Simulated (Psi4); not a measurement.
# Na3H3 ((NaH)3 ring) at B2PLYP/def2-TZVP (density fitting for correlation), part 2 of 2

Psi4 1.11. The steps go on from the part before.

## Step 3: The doublet cation at the same level

File run.py:

```python
import psi4

psi4.set_memory(1600000000)
psi4.set_num_threads(1)
psi4.core.set_output_file('run.log', False)

geom = psi4.geometry("""
1 2
Na
H 1 1.72122
Na 2 1.720248 1 124.43762
H 3 1.719561 2 115.48022 1 -0.8121
Na 4 1.718601 3 124.59525 2 0.43698
H 5 1.720609 4 115.52503 3 -0.04874
symmetry c1
no_reorient
no_com
""")

psi4.set_options({
    'basis': 'def2-TZVP',
    'reference': 'uks',
    'puream': True,
    'e_convergence': 1e-09,
    'd_convergence': 1e-08,
    'scf_type': 'pk',
    'dft_radial_points': 99,
    'dft_spherical_points': 590,
    'num_frozen_docc': 3,
    'maxiter': 200,
})

e, wfn = psi4.energy("b2plyp", return_wfn=True)
print('E =', round(e, 9))
for k, v in sorted(psi4.core.scalar_variables().items()):
    print(f'{k:45s} {v:18.10f}')
```

Run with:

```
python run.py
```

run.log:

```text
=> Loading Basis Set <=

    Name: DEF2-TZVP
    Role: ORBITAL
    Keyword: BASIS

         ---------------------------------------------------------
                                   SCF
                              UKS Reference
                        1 Threads,   1525 MiB Core
         ---------------------------------------------------------

  ==> Geometry <==

    Molecular point group: c1
    Full point group: C1

    Geometry (in Angstrom), charge = 1, multiplicity = 2:

       Center              X                  Y                   Z               Mass
    ------------   -----------------  -----------------  -----------------  -----------------
         NA           0.010915534600     1.486857447169    -0.937653995658    22.989769282000
         H            0.010915534600     1.486857447169     0.783566004342     1.007825032230
         NA           0.010915534600     0.068096039577     1.756381120296    22.989769282000
         H           -0.011085831761    -1.419764869590     0.894594669038     1.007825032230
         NA          -0.021407989516    -1.555018670945    -0.818644736147    22.989769282000
         H           -0.009480687922    -0.065605643203    -1.680040059533     1.007825032230

  Running in c1 symmetry.

  Rotational constants: A =      0.15217  B =      0.15210  C =      0.07607 [cm^-1]
  Rotational constants: A =   4561.93899  B =   4559.89512  C =   2280.46037 [MHz]
  Nuclear repulsion =   89.025043722946222

  Charge       = 1
  Multiplicity = 2
  Electrons    = 35
  Nalpha       = 18
  Nbeta        = 17

  ==> Algorithm <==

  SCF Algorithm Type is PK.
  DIIS enabled.
  MOM disabled.
  Fractional occupation disabled.
  Guess Type is SAD.
  Energy threshold   = 1.00e-09
  Density threshold  = 1.00e-08
  Integral threshold = 1.00e-12

  ==> Primary Basis <==

  Basis Set: DEF2-TZVP
    Blend: DEF2-TZVP
    Number of shells: 48
    Number of basis functions: 114
    Number of Cartesian functions: 123
    Spherical Harmonics?: true
    Max angular momentum: 2

  ==> DFT Potential <==

   => LibXC <=

    Version 7.1.2

   => Composite Functional: B2PLYP <=

    B2PLYP Double Hybrid Exchange-Correlation Functional

    Deriv               =              1
    GGA                 =           TRUE
    Meta                =          FALSE

    Exchange Hybrid     =           TRUE
    MP2 Hybrid          =           TRUE

   => Exchange Functionals <=

    0.4700     XC_GGA_X_B88

   => Exact (HF) Exchange <=

    0.5300               HF

   => Correlation Functionals <=

    0.7300     XC_GGA_C_LYP

   => MP2 Correlation <=

    0.2700       MP2

   => LibXC Density Thresholds  <==

    XC_GGA_C_LYP:  1.00E-14
    XC_GGA_X_B88:  1.00E-15

   => Molecular Quadrature <=

    Radial Scheme          =       TREUTLER
    Pruning Scheme         =           NONE
    Nuclear Scheme         =       TREUTLER

    Blocking Scheme        =         OCTREE
    BS radius alpha        =              1
    Pruning alpha          =              1
    Radial Points          =             99
    Spherical Points       =            590
    Total Points           =         327526
    Total Blocks           =           2527
    Max Points             =            256
    Max Functions          =            112
    Weights Tolerance      =       1.00E-15

  ==> Integral Setup <==

  Using in-core PK algorithm.
   Calculation information:
      Number of atoms:                   6
      Number of AO shells:              48
      Number of primitives:             93
      Number of atomic orbitals:       123
      Number of basis functions:       114

      Integral cutoff                 1.00e-12
      Number of threads:                 1

  Performing in-core PK
  Using 42974580 doubles for integral storage.
  We computed 626937 shell quartets total.
  Whereas there are 692076 unique shell quartets.

  ==> DiskJK: Disk-Based J/K Matrices <==

    J tasked:                  Yes
    K tasked:                  Yes
    wK tasked:                  No
    Memory [MiB]:             1029
    Schwarz Cutoff:          1E-12

  Cached 12.5% of DFT collocation blocks in 0.106 [GiB].

  Minimum eigenvalue in the overlap matrix is 3.4390777355E-03.
  Reciprocal condition number of the overlap matrix is 4.7377712282E-04.
    Using symmetric orthogonalization.

  ==> Pre-Iterations <==

  SCF Guess: Superposition of Atomic Densities via on-the-fly atomic UHF (no occupation information).

   -------------------------
    Irrep   Nso     Nmo
   -------------------------
     A        114     114
   -------------------------
    Total     114     114
   -------------------------

  ==> Iterations <==

                        Total Energy        Delta E     RMS |[F,P]|

   @UKS iter SAD:  -487.91624929610578   -4.87916e+02   0.00000e+00
   @UKS iter   1:  -487.90307415558084    1.31751e-02   1.95683e-03 DIIS/ADIIS
   @UKS iter   2:  -487.93756216033836   -3.44880e-02   5.45427e-04 DIIS/ADIIS
   @UKS iter   3:  -487.94000262064077   -2.44046e-03   1.21766e-04 DIIS/ADIIS
   @UKS iter   4:  -487.94032621004061   -3.23589e-04   4.99812e-05 DIIS
   @UKS iter   5:  -487.94038485776127   -5.86477e-05   1.74275e-05 DIIS
   @UKS iter   6:  -487.94039101660155   -6.15884e-06   4.62955e-06 DIIS
   @UKS iter   7:  -487.94039227383121   -1.25723e-06   2.66883e-06 DIIS
   @UKS iter   8:  -487.94039356521995   -1.29139e-06   2.97214e-06 DIIS
   @UKS iter   9:  -487.94039500135989   -1.43614e-06   3.13300e-06 DIIS
   @UKS iter  10:  -487.94039638323318   -1.38187e-06   3.13549e-06 DIIS
   @UKS iter  11:  -487.94040173734203   -5.35411e-06   2.13303e-06 DIIS
   @UKS iter  12:  -487.94040301135016   -1.27401e-06   1.22348e-06 DIIS
   @UKS iter  13:  -487.94040361485600   -6.03506e-07   3.98777e-07 DIIS
   @UKS iter  14:  -487.94040365281444   -3.79584e-08   1.14509e-07 DIIS
   @UKS iter  15:  -487.94040365943493   -6.62050e-09   6.88304e-08 DIIS
   @UKS iter  16:  -487.94040366069669   -1.26175e-09   2.23065e-08 DIIS
   @UKS iter  17:  -487.94040366090945   -2.12765e-10   9.50247e-09 DIIS
  Energy and wave function converged.

  ==> Post-Iterations <==

   Electrons on quadrature grid:
      Nalpha   =   17.9999997320 ; deviation = -2.680e-07
      Nbeta    =   16.9999998579 ; deviation = -1.421e-07
      Ntotal   =   34.9999995899 ; deviation = -4.101e-07

   @Spin Contamination Metric:   4.108987364E-02
   @S^2 Expected:                7.500000000E-01
   @S^2 Observed:                7.910898736E-01
   @S   Expected:                5.000000000E-01
   @S   Observed:                5.000000000E-01

    Orbital Energies [Eh]
    ---------------------

    Alpha Occupied:

       1A    -39.485385     2A    -39.438608     3A    -39.438562
       4A     -2.633674     5A     -2.589292     6A     -2.589101
       7A     -1.483077     8A     -1.479130     9A     -1.476966
      10A     -1.437627    11A     -1.437231    12A     -1.434844
      13A     -1.433398    14A     -1.433124    15A     -1.431827
      16A     -0.593404    17A     -0.562792    18A     -0.418887

    Alpha Virtual:

      19A     -0.134582    20A     -0.134218    21A     -0.113601
      22A     -0.111306    23A     -0.072868    24A     -0.070716
      25A     -0.070022    26A     -0.068641    27A     -0.054964
      28A     -0.029999    29A     -0.027483    30A     -0.022828
      31A     -0.020530    32A      0.002890    33A      0.008793
      34A      0.011037    35A      0.014997    36A      0.042919
      37A      0.066858    38A      0.079937    39A      0.093133
      40A      0.097943    41A      0.102917    42A      0.124127
      43A      0.124472    44A      0.134726    45A      0.139959
      46A      0.146126    47A      0.180631    48A      0.180739
      49A      0.190960    50A      0.221918    51A      0.235124
      52A      0.243863    53A      0.275186    54A      0.282350
      55A      0.310398    56A      0.329558    57A      0.362185
      58A      0.363249    59A      0.413313    60A      0.431118
      61A      0.878101    62A      0.892002    63A      0.919181
      64A      0.945965    65A      0.951625    66A      0.965786
      67A      0.968673    68A      0.982223    69A      0.989815
      70A      0.992165    71A      0.997164    72A      1.007855
      73A      1.037268    74A      1.037839    75A      1.075296
      76A      1.131114    77A      1.144407    78A      1.170403
      79A      1.173133    80A      1.188251    81A      1.213857
      82A      1.253807    83A      1.288180    84A      1.301781
      85A      1.444614    86A      1.487180    87A      1.625312
      88A      1.633067    89A      1.757265    90A      1.827643
      91A      2.055066    92A      2.066207    93A      2.206383
      94A      2.550920    95A      2.647071    96A      2.777154
      97A      3.655287    98A      3.948730    99A      3.974611
     100A      5.717368   101A      5.721365   102A      5.731660
     103A      5.760857   104A      5.761304   105A      5.763405
     106A      5.767956   107A      5.769951   108A      5.787986
     109A      5.791706   110A      5.831498   111A      5.835978
     112A      5.850202   113A      5.892381   114A      5.909849

    Beta Occupied:

       1A    -39.484522     2A    -39.437879     3A    -39.437834
       4A     -2.632558     5A     -2.587866     6A     -2.587671
       7A     -1.478438     8A     -1.476664     9A     -1.474777
      10A     -1.434927    11A     -1.433985    12A     -1.433569
      13A     -1.432808    14A     -1.432529    15A     -1.430977
      16A     -0.468866    17A     -0.404127

    Beta Virtual:

      18A     -0.310219    19A     -0.133845    20A     -0.127808
      21A     -0.109943    22A     -0.108198    23A     -0.069713
      24A     -0.068150    25A     -0.066286    26A     -0.062995
      27A     -0.054393    28A     -0.026732    29A     -0.023337
      30A     -0.019503    31A     -0.017212    32A      0.003942
      33A      0.009369    34A      0.011764    35A      0.017055
      36A      0.051944    37A      0.067702    38A      0.082000
      39A      0.093719    40A      0.102549    41A      0.103260
      42A      0.126396    43A      0.129719    44A      0.136885
      45A      0.142443    46A      0.148143    47A      0.188309
      48A      0.190121    49A      0.192547    50A      0.226521
      51A      0.235345    52A      0.244640    53A      0.279768
      54A      0.285631    55A      0.337669    56A      0.346882
      57A      0.367335    58A      0.372174    59A      0.429352
      60A      0.433830    61A      0.893742    62A      0.908446
      63A      0.922404    64A      0.948306    65A      0.955047
      66A      0.965053    67A      0.968332    68A      0.982597
      69A      0.990856    70A      0.994431    71A      0.996801
      72A      1.007717    73A      1.040753    74A      1.041461
      75A      1.080982    76A      1.130845    77A      1.152171
      78A      1.173188    79A      1.187544    80A      1.188399
      81A      1.222784    82A      1.260534    83A      1.290820
      84A      1.303190    85A      1.508105    86A      1.552708
      87A      1.625945    88A      1.679509    89A      1.810504
      90A      1.847164    91A      2.093266    92A      2.106743
      93A      2.219522    94A      2.620902    95A      2.721042
      96A      2.783008    97A      3.657794    98A      3.949344
      99A      3.975994   100A      5.719295   101A      5.721308
     102A      5.731740   103A      5.761296   104A      5.762054
     105A      5.764264   106A      5.768472   107A      5.770253
     108A      5.788909   109A      5.793644   110A      5.833419
     111A      5.837003   112A      5.851431   113A      5.893607
     114A      5.911017

    Final Occupation by Irrep:
              A
    DOCC [    17 ]
    SOCC [     1 ]
    NA   [    18 ]
    NB   [    17 ]

  @UKS Final Energy:  -487.94040366090945

   => Energetics <=

    Nuclear Repulsion Energy =             89.0250437229462221
    One-Electron Energy =                -857.8597220059499477
    Two-Electron Energy =                 302.1080260086264957
    DFT Exchange-Correlation Energy =     -21.2137513865322056
    Empirical Dispersion Energy =           0.0000000000000000
    VV10 Nonlocal Energy =                  0.0000000000000000
    Total Energy =                       -487.9404036609094533

  UHF NO Occupations:
  HONO-2 :   16  A 1.9999535
  HONO-1 :   17  A 1.9793059
  HONO-0 :   18  A 1.0000000
  LUNO+0 :   19  A 0.0206941
  LUNO+1 :   20  A 0.0000465
  LUNO+2 :   21  A 0.0000125
  LUNO+3 :   22  A 0.0000025

Computation Completed

Properties will be evaluated at   0.000000,   0.000000,   0.000000 [a0]

Properties computed using the SCF density matrix

 Multipole Moments:

 ------------------------------------------------------------------------------------
     Multipole            Electronic (a.u.)      Nuclear  (a.u.)        Total (a.u.)
 ------------------------------------------------------------------------------------

 L = 1.  Multiply by 2.5417464519 to convert [e a0] to [Debye]
 Dipole X            :          0.0237198           -0.0094432            0.0142766
 Dipole Y            :          1.0474174            0.0014549            1.0488723
 Dipole Z            :         -0.6589645           -0.0018389           -0.6608034
 Magnitude           :                                                    1.2397573

 ------------------------------------------------------------------------------------

	total time  =         23 seconds =       0.38 minutes

   => Loading Basis Set <=

    Name: (DEF2-TZVP AUX)
    Role: RIFIT
    Keyword: DF_BASIS_MP2

	 --------------------------------------------------------
	                          DF-MP2
	      2nd-Order Density-Fitted Moller-Plesset Theory
	              UMP2 Wavefunction,   1 Threads

	 --------------------------------------------------------

	 --------------------------------------------------------
	                 NBF =   114, NAUX =   342
	 --------------------------------------------------------
	   CLASS    FOCC     OCC    AOCC    AVIR     VIR    FVIR
	   ALPHA       3      18      15      96      96       0
	    BETA       3      17      14      97      97       0
	 --------------------------------------------------------

	-----------------------------------------------------------
	 ==================> DF-MP2 Energies <====================
	-----------------------------------------------------------
	 Reference Energy          =    -487.9404036609094533 [Eh]
	 Singles Energy            =      -0.0000000000000000 [Eh]
	 Same-Spin Energy          =      -0.1612425045992766 [Eh]
	 Opposite-Spin Energy      =      -0.4700525163939930 [Eh]
	 Correlation Energy        =      -0.6312950209932696 [Eh]
	 Total Energy              =    -488.5716986819027170 [Eh]
	-----------------------------------------------------------
	 ================> DF-SCS-MP2 Energies <==================
	-----------------------------------------------------------
	 SCS Same-Spin Scale       =       0.3333333333333333 [-]
	 SCS Opposite-Spin Scale   =       1.2000000000000000 [-]
	 SCS Same-Spin Energy      =      -0.0537475015330922 [Eh]
	 SCS Opposite-Spin Energy  =      -0.5640630196727916 [Eh]
	 SCS Correlation Energy    =      -0.6178105212058838 [Eh]
	 SCS Total Energy          =    -488.5582141821153641 [Eh]
	-----------------------------------------------------------

    B2PLYP Energy Summary
    ---------------------
    DFT Reference Energy                  =  -487.9404036609094533
    Scaled MP2 Correlation                =    -0.1704496556681828
    @Final double-hybrid DFT total energy =  -488.1108533165776180

	total time  =          0 seconds =       0.00 minutes
```

On the terminal:

```text
E = -488.110853317
B2PLYP DOUBLE-HYBRID CORRECTION ENERGY             -0.1704496557
B2PLYP TOTAL ENERGY                              -488.1108533166
CURRENT ENERGY                                   -488.1108533166
CURRENT REFERENCE ENERGY                         -487.9404036609
DD SOLVATION ENERGY                                 0.0000000000
DFT FUNCTIONAL TOTAL ENERGY                      -487.9404036609
DFT TOTAL ENERGY                                 -488.1108533166
DFT VV10 ENERGY                                     0.0000000000
DFT XC ENERGY                                     -21.2137513865
DOUBLE-HYBRID CORRECTION ENERGY                    -0.1704496557
GRID ELECTRONS ALPHA                               17.9999997320
GRID ELECTRONS BETA                                16.9999998579
GRID ELECTRONS TOTAL                               34.9999995899
NUCLEAR REPULSION ENERGY                           89.0250437229
ONE-ELECTRON ENERGY                              -857.8597220059
PCM POLARIZATION ENERGY                             0.0000000000
PE ENERGY                                           0.0000000000
SCF ITERATION ENERGY                             -487.9404036609
SCF ITERATIONS                                     17.0000000000
SCF TOTAL ENERGY                                 -487.9404036609
TWO-ELECTRON ENERGY                               302.1080260086
XC GRID RADIAL POINTS                              99.0000000000
XC GRID SPHERICAL POINTS                          590.0000000000
XC GRID TOTAL POINTS                           327526.0000000000
```

It took 24 s on 1 thread of Intel Xeon 6975P-C (Granite Rapids), shared host; peak memory 0.66 GiB.

## Step 4: Outcome

The summary covers parts 1 to 2.

At B2PLYP/def2-TZVP (density fitting for correlation), 3 core orbitals frozen:

| quantity | value |
| --- | --- |
| singlet Na3H3: total energy | -488.38854 Eh |
| singlet Na3H3: HOMO energy (SCF part's orbitals) | -6.46 eV |
| singlet Na3H3: LUMO energy (SCF part's orbitals) | 0.36 eV |
| singlet Na3H3: HOMO–LUMO gap (SCF part's orbitals) | 6.82 eV |
| doublet cation: total energy | -488.11085 Eh |
| doublet cation: HOMO energy (SCF part's orbitals) (highest over α and β) | -11.00 eV |
| doublet cation: LUMO energy (SCF part's orbitals) (lowest over α and β) | -8.44 eV |
| doublet cation: ⟨S²⟩ | 0.791 |
| vertical ionisation energy (to the doublet cation) | 7.556 eV |

In words: The vertical ionisation energy comes to 7.56 eV (729 kJ/mol). −ε(HOMO) before ionisation, 6.46 eV, is 1.10 eV below this ionisation energy.
